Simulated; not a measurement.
C2H3NO3, SMILES `N#COC(O)O`. The species carries charge 0 and has multiplicity 1.

```xyz
9

N     1.199    1.946    1.445
C     0.855    1.438    0.465
O     0.457    0.841   -0.591
C    -0.519   -0.273   -0.296
O    -0.771   -0.879   -1.461
O     0.044   -1.133    0.594
H    -1.417    0.236    0.063
H    -0.042   -1.481   -1.659
H     0.195   -0.694    1.440
```

List the harmonic frequencies (cm⁻¹, unscaled) at PBE0-D4/def2-TZVP. (Estimate.)

Computed: 74, 151, 331, 388, 447, 483, 551, 608, 672, 799, 1070, 1170, 1204, 1243, 1346, 1419, 1483, 2369, 3104, 3803, 3807.

Is this a minimum?

Yes, all 21 modes are real.

Give the ideal-gas thermochemistry at 298.15 K and 1 bar (rigid rotor, harmonic oscillator; point group C1, symmetry number 1).

Zero-point energy 158.6 kJ/mol; H(298) − E = 177.2 kJ/mol; entropy 326.0 J/(mol·K), of which translation 164.8, rotation 109.9, vibration 51.3; G(298) − E = 80.0 kJ/mol. Modes under 100 cm⁻¹ are hindered rotations or soft bends, so the harmonic entropy is rough.

Wall times of runs on this molecule (9 atoms): PBE0-D4/def2-TZVP relaxation, 19 s; PBE0-D4/def2-TZVP vibrational analysis, 86 s. They ran on 4 threads (processor not recorded). The program was a development build.
